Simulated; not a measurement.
Input for the program:
Input:
```yaml
crystal:
  periodic: [false, false, false]
  atoms:
    - {symbol: Si, position_ang: [0.00000000, 0.00000000, 0.00000000]}
basis:
  gaussian:
    orbitals: aug-cc-pVDZ
hamiltonian:
  xc: hf
magnetization: {spin_polarized: true, initial_magnetization: 4}
```

### Question
The input sets four unpaired electrons, an excited quintet state of the silicon atom, whose ground state is a triplet. Predict the total energy of this quintet from the program with HF/aug-cc-pVDZ.

### Answer
-288.754115 Ha

### Question
Estimate the number of basis functions that HF/aug-cc-pVDZ returns for this input.

### Answer
27
